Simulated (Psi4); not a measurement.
# HF/pcseg-4 (density fitting, sweep point 5) run of NH3 (ammonia)

What is the vertical ionisation energy of NH3 (ammonia) at HF/pcseg-4 (density fitting, sweep point 5)? 

The results are computed with Psi4 1.11.

## (1) The system as given

NH3: 4 atoms, total charge 0, spin state singlet. SMILES: `N`. The shape is that of a PBE0-D4/def2-TZVP optimisation.

Bond lengths: N1–H2 1.013 Å, N1–H3 1.013 Å, N1–H4 1.013 Å. Angles: H2–N1–H3 107.1°, H2–N1–H4 107.1°, H3–N1–H4 107.1°.

## (2) The energy at HF/pcseg-4 (density fitting, sweep point 5)

The input, input.dat:

```
memory 1600 mb

molecule molecule1 {
  0 1
  N     -0.069910     0.249470     0.110930
  H      0.490470    -0.301820     0.749180
  H     -0.887480    -0.301940    -0.118910
  H      0.466920     0.354280    -0.741200
  units angstrom
  symmetry c1
}

set basis pcseg-4
set puream true
set scf_type df

E, wfn = energy("scf", return_wfn=True)
```

On the command line:

```bash
$ psi4 -i input.dat -o output.dat -n 1
```

output.dat:

```text
[...]
  Running in c1 symmetry.
[...]
  Nuclear repulsion =   11.949539011427511
[...]
  Multiplicity = 1
[...]
  Nalpha       = 5
  Nbeta        = 5
[...]
    Number of basis functions: 284
[...]
   @DF-RHF iter   1:   -56.12649141673738   -4.82096e-01   1.64692e-03 ADIIS/DIIS
[...]
   @DF-RHF iter   7:   -56.22461304746963   -7.66970e-08   1.61483e-07 DIIS
[...]
    Orbital Energies [Eh]
    ---------------------
    Doubly Occupied:
       1A    -15.540284     2A     -1.141300     3A     -0.629227
       4A     -0.629222     5A     -0.428640
[...]
  @DF-RHF Final Energy:   -56.22461304746963
   => Energetics <=
    Nuclear Repulsion Energy =             11.9495390114275111
    One-Electron Energy =                 -99.6109557222694519
    Two-Electron Energy =                  31.4368036633723023
    Total Energy =                        -56.2246130474696315
[...]
 Multipole Moments:
 ------------------------------------------------------------------------------------
     Multipole            Electronic (a.u.)      Nuclear  (a.u.)        Total (a.u.)
 ------------------------------------------------------------------------------------
 L = 1.  Multiply by 2.5417464519 to convert [e a0] to [Debye]
 Dipole X            :         -0.0594818            0.2156503            0.1561685
 Dipole Y            :          0.2122408           -0.7695439           -0.5573030
 Dipole Z            :          0.0943757           -0.3421840           -0.2478084
 Magnitude           :                                                    0.6295905
[...]
```

Run time: 6 s. Hardware: 1 thread of Intel Xeon Platinum 8259CL at 2.50GHz (Skylake/Cascade Lake), shared host; peak memory 0.58 GiB.

## (3) The doublet cation

The input, input.inp:

```
memory 1600 MB

molecule molecule1 {
  1 2
  N     -0.069910     0.249470     0.110930
  H      0.490470    -0.301820     0.749180
  H     -0.887480    -0.301940    -0.118910
  H      0.466920     0.354280    -0.741200
  symmetry c1
}

set basis pcseg-4
set reference uhf
set puream true
set scf_type df
set maxiter 100

energy_value, wavefunction = energy('scf', return_wfn=True)
```

On the command line:

```bash
$ psi4 -i input.inp -o input.out -n 1
```

input.out:

```text
[...]
  Running in c1 symmetry.
[...]
  Nuclear repulsion =   11.949539011427511
[...]
  Multiplicity = 2
[...]
  Nalpha       = 5
  Nbeta        = 4
[...]
    Number of basis functions: 284
[...]
   @DF-UHF iter   1:   -55.84244612925531   -1.98051e-01   8.05750e-04 ADIIS/DIIS
[...]
   @DF-UHF iter   8:   -55.88068010670827   -1.14201e-07   1.94636e-07 DIIS
[...]
   @S^2 Observed:                7.579396375E-01
[...]
    Orbital Energies [Eh]
    ---------------------
    Alpha Occupied:
       1A    -16.018937     2A     -1.603111     3A     -1.051230
       4A     -1.051225     5A     -0.972051
    Alpha Virtual:
       6A     -0.149881     7A     -0.090543     8A     -0.090542
       9A     -0.066022    10A     -0.027357    11A     -0.027356
      12A      0.013066    13A      0.053097    14A      0.053098
      15A      0.078696    16A      0.078698    17A      0.106990
      18A      0.179599    19A      0.179601    20A      0.213965
      21A      0.263390    22A      0.292242    23A      0.294829
      24A      0.294829    25A      0.312159    26A      0.328040
[...]
  @DF-UHF Final Energy:   -55.88068010670827
   => Energetics <=
    Nuclear Repulsion Energy =             11.9495390114275111
    One-Electron Energy =                 -95.4549421198680648
    Two-Electron Energy =                  27.6247230017322885
    Total Energy =                        -55.8806801067082688
  UHF NO Occupations:
  HONO-2 :    3  A 1.9989185
  HONO-1 :    4  A 1.9981916
  HONO-0 :    5  A 1.0000000
  LUNO+0 :    6  A 0.0018084
  LUNO+1 :    7  A 0.0010815
[...]
 Multipole Moments:
 ------------------------------------------------------------------------------------
     Multipole            Electronic (a.u.)      Nuclear  (a.u.)        Total (a.u.)
 ------------------------------------------------------------------------------------
 L = 1.  Multiply by 2.5417464519 to convert [e a0] to [Debye]
 Dipole X            :         -0.0886594            0.2156503            0.1269909
 Dipole Y            :          0.3163798           -0.7695439           -0.4531641
 Dipole Z            :          0.1406821           -0.3421840           -0.2015019
 Magnitude           :                                                    0.5119447
[...]
```

Wall time 6.9 s (1 thread of Intel Xeon Platinum 8259CL at 2.50GHz (Skylake/Cascade Lake), shared host); peak memory 0.58 GiB.

## (4) Results

At HF/pcseg-4 (density fitting, sweep point 5):

```
                                          quantity         value
                         singlet NH3: total energy  -56.22461 Eh
                        singlet NH3: dipole moment        1.60 D
                          singlet NH3: HOMO energy     -11.66 eV
                          singlet NH3: LUMO energy       1.39 eV
                        singlet NH3: HOMO–LUMO gap      13.05 eV
                      doublet cation: total energy  -55.88068 Eh
doublet cation: HOMO energy (highest over α and β)     -26.45 eV
 doublet cation: LUMO energy (lowest over α and β)      -7.68 eV
                              doublet cation: ⟨S²⟩         0.758
vertical ionisation energy (to the doublet cation)      9.359 eV
```

What this shows: The vertical ionisation energy comes to 9.36 eV (903 kJ/mol). The negative HOMO energy of the first species, 11.66 eV, lies 2.30 eV above that difference.
